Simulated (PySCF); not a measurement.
PySCF input:

```python
from pyscf import gto, scf, dft

mol = gto.M(
    atom='''
    Si   -0.00000000    0.00000000   -0.00000000
    F     0.90266225    0.93537042    0.87570553
    F    -0.88062488   -0.89967856    0.93362490
    F    -0.92886782    0.87391074   -0.91107724
    F     0.90683044   -0.90960260   -0.89825319
    ''',
    basis='def2-tzvpd',
    charge=0,
    spin=0,
    verbose=4,
)

mf = scf.RHF(mol).density_fit(auxbasis='def2-universal-jkfit')
mf.conv_tol = 1e-9
mf.max_cycle = 100
mf.max_memory = 1500
mf.kernel()
if not mf.converged:
    mf = mf.newton()
    mf.kernel(mf.make_rdm1())
mf.analyze()
```

**Question.** Which total energy does the run end on?

**Answer.** -687.18064 Eh (HF/def2-TZVPD).
